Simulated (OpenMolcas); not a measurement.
# B2H5F (diborane mono F): CCSD[T]/6-31G(d) (Cartesian functions)

Aim: the energy difference between two shapes of B2H5F (diborane mono F) at CCSD[T]/6-31G* (Cartesian functions), from 2 runs. 

The calculation is run with OpenMolcas 26.06.

**1. The structure to begin with**

B2H5F has 8 atoms, charge 0, and is taken as a singlet. The coordinates come from a GFN2-xTB relaxation.

Bond lengths: B1–F2 1.338 Å, B1–B5 1.826 Å, B1–H3 1.176 Å, H4–B5 1.301 Å, B5–H6 1.171 Å, B5–H7 1.171 Å, B5–H8 1.304 Å. Some angles: F2–B1–B5 119.3°, F2–B1–H3 116.1°, H3–B1–B5 124.6°, B1–B5–H4 48.0°, B1–B5–H6 121.4°, B1–B5–H7 119.5°, B1–B5–H8 47.8°, H4–B5–H6 110.9°, H4–B5–H7 109.0°, H4–B5–H8 95.7°.

**2. The energy at CCSD[T]/6-31G(d) (Cartesian functions)**

job.inp reads:

```
* B2FH5 CCSD[T]
>>> EXPORT MOLCAS_PRINT=2

&GATEWAY
 Coord
 8
 angstrom
 B       -0.132740       0.873720      -0.200550
 F       -0.261260       1.211590      -1.488750
 H       -0.202250       1.754750       0.574700
 H        0.963800       0.091750      -0.022450
 B        0.136330      -0.877150       0.242810
 H        0.194480      -1.712330      -0.575730
 H        0.248600      -1.176790       1.369710
 H       -0.946950      -0.165540       0.100260
 Basis = 6-31G*
 Group = NoSym

&SEWARD

&SCF
 PrOrbitals = 1 2

&RASSCF
 FileOrb = $Project.ScfOrb
 Spin = 1
 Nactel = 0 0 0
 Inactive = 12
 Ras2 = 0
 OutOrbitals = Canonical
 OrbListing = NoCore

&MOTRA
 JobIph
 Frozen = 3

&CCSDT
 CCT
 Triples = 1
 Iterations = 50
 Extrapolation = 5 4
```

Command:

```sh
$ export MOLCAS_MEM=1860
$ pymolcas job.inp > job.log
```

Log:

```text
--- Start Module: gateway ---
[...]
--- Stop Module: gateway /rc=_RC_ALL_IS_WELL_ ---
[...]
      Basis functions           55
[...]
       Convergence after  10 Iterations
[...]
::    Total SCF energy                               -151.7261702862
[...]
      Total spin, S                                     0.0000000000
[...]
      Number of active orbitals                  0
[...]
      Spin quantum number                      0.0
[...]
      Active orbitals                            0
[...]
      Number of CSFs                             1
[...]
      Number of root(s) required                 1
[...]
      Convergence after  4 iterations
[...]
      Natural orbitals and occupation numbers for root  1
      ************************************************************************************************************************
      *                                                    Final results                                                     *
      ************************************************************************************************************************
[...]
::    RASSCF root number  1 Total energy:   -151.72617029
[...]
      Total electronic charge=   24.000000
      Total            charge=   -0.000000
[...]
      Dipole Moment (debye):
      Origin of the operator (angstrom)=   -0.1013    0.4725   -0.5724
                   X=  8.2028E-02               Y= -1.3958E-01               Z=  9.8979E-01           Total=  1.0029E+00
      Quadrupole Moment (debye*angstrom):
[...]
--- Start Module: motra ---
[...]
      *** WARNING: Default frozen orbitals is overwritten by user input.
      *** Default values:   3
[...]
--- Stop Module: motra /rc=_RC_ALL_IS_WELL_ ---
--- Start Module: ccsdt ---
[...]
      Convergence after                    13  Iterations
      Total energy (diff) :    -152.10441464       0.00000004
[...]
       CCSD     =      -152.1044146428851
[...]
--- Stop Module: ccsdt /rc=_RC_ALL_IS_WELL_ ---
[...]
```

Wall time 7.2 s (1 thread of Intel Xeon at 2.80GHz (Skylake/Cascade Lake), shared host); peak memory 0.39 GiB.

**3. The distorted shape, same level**

job.inp reads:

```
&GATEWAY
Coord
8
angstrom
B       -0.172001       0.845446      -0.267031
F       -0.129011       1.279203      -1.451133
H       -0.225357       1.795719       0.553539
H        0.970351       0.135718       0.006418
B        0.000948      -0.882691       0.282392
H        0.171054      -1.688676      -0.593708
H        0.252764      -1.258636       1.367714
H       -0.909425      -0.118420       0.148726
Basis=6-31G*
Group=NoSym
&SEWARD
&SCF
PrOrbitals=1 2
&RASSCF
FileOrb=$Project.ScfOrb
Spin=1
Nactel=0 0 0
Inactive=12
Ras2=0
OutOrbitals=Canonical
OrbListing=NoCore
&MOTRA
JobIph
Frozen=3
&CCSDT
CCT
Triples=1
Iterations=50
Extrapolation=5 4
```

Command:

```sh
$ export MOLCAS_MEM=1860
$ pymolcas job.inp > job.log
```

Log:

```text
--- Start Module: gateway ---
[...]
--- Stop Module: gateway /rc=_RC_ALL_IS_WELL_ ---
[...]
      Basis functions           55
[...]
       Convergence after  10 Iterations
[...]
::    Total SCF energy                               -151.7004301767
[...]
      Total spin, S                                     0.0000000000
[...]
      Number of active orbitals                  0
[...]
      Spin quantum number                      0.0
[...]
      Active orbitals                            0
[...]
      Number of CSFs                             1
[...]
      Number of root(s) required                 1
[...]
      Convergence after  4 iterations
[...]
      Natural orbitals and occupation numbers for root  1
      ************************************************************************************************************************
      *                                                    Final results                                                     *
      ************************************************************************************************************************
[...]
::    RASSCF root number  1 Total energy:   -151.70043018
[...]
      Total electronic charge=   24.000000
      Total            charge=   -0.000000
[...]
      Dipole Moment (debye):
      Origin of the operator (angstrom)=   -0.0884    0.4940   -0.5625
                   X= -4.5545E-01               Y= -4.9756E-01               Z=  5.4082E-01           Total=  8.6457E-01
      Quadrupole Moment (debye*angstrom):
[...]
--- Start Module: motra ---
[...]
      *** WARNING: Default frozen orbitals is overwritten by user input.
      *** Default values:   3
[...]
--- Stop Module: motra /rc=_RC_ALL_IS_WELL_ ---
--- Start Module: ccsdt ---
[...]
      Convergence after                    13  Iterations
      Total energy (diff) :    -152.07843833       0.00000008
[...]
       CCSD     =      -152.0784383300754
[...]
--- Stop Module: ccsdt /rc=_RC_ALL_IS_WELL_ ---
[...]
```

It took 7.2 s on 1 thread of Intel Xeon at 2.80GHz (Skylake/Cascade Lake), shared host; peak memory 0.39 GiB.

**4. What came out**

Level: CCSD[T]/6-31G* (Cartesian functions), 3 core orbitals frozen.

| quantity | value |
| --- | --- |
| first shape: total energy | -152.11462 Eh |
| first shape: dipole moment (mean-field density) | 1.00 D |
| first shape: HOMO energy (Hartree–Fock orbitals) | -13.66 eV |
| first shape: LUMO energy (Hartree–Fock orbitals) | 3.60 eV |
| first shape: HOMO–LUMO gap (Hartree–Fock orbitals) | 17.26 eV |
| first shape: correlation energy (3 core orbitals frozen) | -388.4 mEh |
| distorted shape: total energy | -152.08869 Eh |
| distorted shape: dipole moment (mean-field density) | 0.86 D |
| distorted shape: HOMO energy (Hartree–Fock orbitals) | -12.79 eV |
| distorted shape: LUMO energy (Hartree–Fock orbitals) | 3.60 eV |
| distorted shape: HOMO–LUMO gap (Hartree–Fock orbitals) | 16.38 eV |
| distorted shape: correlation energy (3 core orbitals frozen) | -388.3 mEh |
| energy change with the atoms displaced | 0.706 eV |

What this shows: With the atoms displaced the energy rises by 0.71 eV (16.3 kcal/mol). The first shape isn't relaxed at this level, so the change isn't measured from a minimum.
